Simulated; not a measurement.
A set of related cells and their volume per atom.

Cell A: BiP (Cmc2₁), 4 atoms in the cell; this is a structure built by hand that this text hasn't matched to a measured one, k-point mesh 10×8×10 on the run's own vectors.
```
CELL_PARAMETERS angstrom
      4.02538     0.00000     0.00000
      0.00000     0.00000    -4.35345
     -2.01269     5.71280     0.00000
ATOMIC_POSITIONS crystal
  Bi 0.86721 0.03968 0.73442
  P  0.63513 0.96032 0.27025
  Bi 0.13279 0.53968 0.26558
  P  0.36487 0.46032 0.72975
```

Cell B: BiP (rock salt, Fm-3m), 2 atoms in the cell; this is a structure built by hand that this text hasn't matched to a measured one, k-point mesh 10×10×10 on the run's own vectors.
```xyz
2
Lattice="0.0000 2.8855 2.8855 2.8855 0.0000 2.8855 2.8855 2.8855 0.0000" Properties=species:S:1:pos:R:3 pbc="T T T"
Bi     0.0000     0.0000     0.0000
P      2.8855     2.8855     2.8855
```

Computed with an electronic-structure code (plane waves, PAW), the program's default PAW set. Each column's cells are at rest at that level. Cells are local rest points, mostly with their start's symmetry. The meshes named are those of the closing points.

Values (Å³):

```tsv
cell	PBE+D3(BJ)	r2SCAN+D4 (own geometry)
A	25.03	26.82
B	24.03	24.35
```

With PBE+D3(BJ) the value of A exceeds that of B by 1 Å³. With r2SCAN+D4 (own geometry) the value of A exceeds that of B by 2.47 Å³.

The program is a code for electronic structure.
